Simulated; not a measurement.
The multiplicity was assumed; other spin states weren't computed.

Computed with frozen-core CCSD(T)/def2-SVP // PBE0-D3(BJ)/def2-SVP. The restricted HF reference is unstable towards unrestricted orbitals.

Input:
```yaml
crystal:
  periodic: [false, false, false]
  atoms:
    - { symbol: C, position_ang: [0.022949, -2.094492, -0.077436] }
    - { symbol: C, position_ang: [1.06237, -1.543821, 0.71631] }
    - { symbol: C, position_ang: [-1.296279, -1.571505, 0.493998] }
    - { symbol: C, position_ang: [-0.966498, -0.739283, 1.595087] }
    - { symbol: C, position_ang: [0.466846, -0.732447, 1.748331] }
    - { symbol: C, position_ang: [0.19763, -1.473026, -1.342701] }
    - { symbol: C, position_ang: [1.969159, -0.694764, -0.090712] }
    - { symbol: C, position_ang: [1.427509, -0.652104, -1.38073] }
    - { symbol: C, position_ang: [-1.829833, -0.669126, -0.464461] }
    - { symbol: C, position_ang: [-0.936912, -0.620598, -1.594896] }
    - { symbol: C, position_ang: [-1.42752, 0.652106, 1.380721] }
    - { symbol: C, position_ang: [-1.969167, 0.694764, 0.090701] }
    - { symbol: C, position_ang: [0.936902, 0.620598, 1.594886] }
    - { symbol: C, position_ang: [-0.19764, 1.473026, 1.342691] }
    - { symbol: C, position_ang: [1.829822, 0.669125, 0.46445] }
    - { symbol: C, position_ang: [0.966487, 0.739282, -1.595096] }
    - { symbol: C, position_ang: [1.296272, 1.571507, -0.494009] }
    - { symbol: C, position_ang: [-0.466856, 0.732446, -1.748342] }
    - { symbol: C, position_ang: [-1.062379, 1.543819, -0.71632] }
    - { symbol: C, position_ang: [-0.022961, 2.094495, 0.077426] }
basis:
  gaussian: { orbitals: def2-SVP }
correlation:
  method: ccsd_t
```

Output:

```
Functional definition: HF
2950 factors; integrals over basis functions are off by at most 1.1e-3 eV
mean field evaluation 1: about -20559.6132 eV, gradient 4.6e1 eV
mean field evaluation 2: about -20563.4298 eV, gradient 4.5e1 eV
mean field evaluation 4: about -20570.9103 eV, gradient 1.1e1 eV
mean field evaluation 8: about -20571.1845 eV, gradient 3.8e-1 eV
mean field evaluation 16: about -20559.6130 eV, gradient 4.6e1 eV
mean field evaluation 32: about -20568.2834 eV, gradient 9.0e-1 eV
mean field evaluation 64: about -20568.2238 eV, gradient 1.3e-2 eV
mean field -20571.18531081 eV, -755.9771165222 hartree, gradient 3.6e-6 eV, S^2 0.000000; 2 other end points of the search recorded, 0 dependent functions left out; unrestricted orbitals would lower it
mean field evaluation 96: about -20571.3308 eV, gradient 3.9e0 eV
mean field evaluation 128: about -20576.0298 eV, gradient 2.1e-2 eV
mean field evaluation 160: about -20559.4821 eV, gradient 3.5e1 eV
mean field evaluation 192: about -20571.9308 eV, gradient 6.3e-1 eV
determinant -20571.18531081 eV, -755.9771165222 hartree, with singles and doubles -20642.54225952 eV, -758.5994360197 hartree
determinant -20568.28967433 eV, -755.8707038441 hartree, with singles and doubles -20640.16735166 eV, -758.5121597657 hartree
determinant -20568.22400833 eV, -755.8682906633 hartree, with singles and doubles -20640.05149110 eV, -758.5079019684 hartree
unrestricted determinant -20576.05673903 eV, -756.1561382073 hartree, S^2 5.2171
20 core orbitals not correlated
reference -20571.18531081 eV, -755.9771165222 hartree; 40, 40 occupied and 220, 220 virtual orbitals, 2950 factors
second order -74.48493904 eV of doubles, -0.00000000 eV of singles
cycle   1  -71.36651384 eV  change   -9.6e-3 eV  update   4.1e-3
cycle   2  -71.36328505 eV  change    3.2e-3 eV  update   2.4e-3
cycle   3  -71.36118877 eV  change    2.1e-3 eV  update   2.2e-3
cycle   4  -71.36593970 eV  change   -4.8e-3 eV  update   6.4e-4
cycle   5  -71.36872172 eV  change   -2.8e-3 eV  update   5.7e-4
cycle   6  -71.36736693 eV  change    1.4e-3 eV  update   2.7e-4
cycle   7  -71.36662508 eV  change    7.4e-4 eV  update   1.6e-4
cycle   8  -71.36683926 eV  change   -2.1e-4 eV  update   5.5e-5
cycle   9  -71.36684205 eV  change   -2.8e-6 eV  update   3.6e-5
perturbative correction -5.37851212 eV, -0.1976566748 hartree
Total energy: -20647.93066499 eV, -758.7974562683 hartree
```

Cost: very roughly 70 core-minutes.
